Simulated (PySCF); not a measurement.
Gas-phase reaction: 2 SiHCl2 + C4H6 (cyclic) ⇌ 2 Si + 2 CH4 + 2 CCl2

Method: PySCF energies plus ideal-gas RRHO corrections (1 bar). † marks an energy on the PBE0/def2-TZVP geometry and frequencies; other levels use their own. MP2 freezes the core. Open shells (unrestricted): SiHCl2 (multiplicity 2), Si (multiplicity 3); the rest are closed-shell singlets. Spin-orbit splitting is ignored; it lowers the true energy and changes the entropy of Si. SiHCl2: computed as isolated molecules; such fragments, hydroxides, amides, oligomers or adducts are transient or little studied in the gas. MP2 isn't extrapolated to the basis-set limit.

MP2/def2-TZVPP† gives ΔH°(298 K) = 1399 kJ.

Q: What do ωB97M-V/def2-TZVP†, PBE0/def2-TZVP, PBE0/def2-QZVP† give?

A: ωB97M-V/def2-TZVP†: 1356 kJ; PBE0/def2-TZVP: 1377 kJ; PBE0/def2-QZVP†: 1378 kJ. For scale, ΔH°(298 K) is 1399 kJ at this level, 1356 kJ at ωB97M-V/def2-TZVP†, and runs from 1197 to 1488 kJ over the 20 levels computed.
